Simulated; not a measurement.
Redistribution: C3H8O + C2H2F2O → C2H5FO + C3H5FO

Species: C3H8O (methoxyethane) `CCOC`, singlet; C2H2F2O `FC1OC1F`, singlet; C2H5FO (methoxymethyl fluoride) `COCF`, singlet; C3H5FO `CC1OC1F`, singlet. The partners trade CH3 for F; both sit on C, so the bond types are kept.

Shapes, held fixed at every level: PBE0-D4/def2-TZVP. Flexible molecules stand in one conformer, not always the lowest. Programs: an electronic-structure code. Electronic energies: no zero-point or thermal term.

| level | kind | ΔE (kJ/mol) | less CCSD(T)/CBS estimate | core time (sum over the molecules) |
| --- | --- | --- | --- | --- |
| PBE-D4/def2-TZVPP | GGA | -26.3 | +4.6 | 28 s |
| r2SCAN-D4/def2-TZVPP | meta-GGA | -27.7 | +3.2 | 45 s |
| B3LYP-D4/def2-TZVPP | global hybrid | -29.5 | +1.4 | 40 s |
| wB97M-V/def2-TZVPP | range-separated hybrid | -28.5 | +2.4 | 1.7 min |
| B2PLYP/def2-TZVPP | double hybrid | -30.4 | +0.5 | 51 s |
| MP2/def2-TZVPP | perturbation theory | -31.3 | -0.4 | – |
| CCSD(T)/CBS estimate | coupled cluster or CI | -30.9 | 0.0 | 21 min |

The highest level, CCSD(T)/CBS estimate, gives ΔE = -30.9 kJ/mol; the levels span -31.3 to -26.3. The column of differences is taken from that level and isn't an error. No measured value is set beside it here. The CBS estimate extrapolates MP2 from def2-TZVPP and def2-QZVPP and adds CCSD(T) − MP2 in the triple-zeta set, cores frozen. Core time is wall time times threads, on shared x86 and Arm servers, and rough.

Run times: 27 of the runs behind this (inputs of 7 to 12 atoms) took 1.3 s to 5.2 min of wall time each (median 6 s), on 2 to 4 threads of Arm Neoverse V1 (where recorded). Among them: PBE-D4/def2-TZVPP single point (4 runs, 7 to 12 atoms), 1.3 to 6 s each; PBE0-D4/def2-TZVP vibrational analysis (3 runs, 9 to 12 atoms), 52 s to 5.2 min each. This isn't a like-for-like benchmark. Some hosts were shared with other jobs. The program was a development build.
